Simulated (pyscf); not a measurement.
Thermochemistry of product channels of `[F][C]([F])([O][Si]([F])([F])[F])[Si]([F])([F])[F]` + `[F]` [doublet] on the doublet surface, in eV, from ωB97M-D3(BJ)/def2-TZVP energies (ideal gas, 1 atm, RRHO with modes under 100 cm⁻¹ raised to 100, one conformer, R ln 2 for chiral ones without a mode under 150 cm⁻¹). PySCF, gas phase, ωB97X-D3(BJ)/def2-SVP geometries.

| products | ΔE | ΔH(298 K) | ΔG(298 K) | ΔG(600 K) |
|---|---|---|---|---|
| `[F][Si]([F])([F])[F]` + `[F][C]([F])[O][Si]([F])([F])[F]` [doublet] | -3.17 | -3.18 | -3.32 | -3.44 |
| `[F][C]([F])([F])[Si]([F])([F])[F]` + `[O][Si]([F])([F])[F]` [doublet] | -0.48 | -0.52 | -0.71 | -0.89 |

These are energies of the channels, which say nothing of barriers. Left out: orbital degeneracy and the spin-orbit lowering of F.
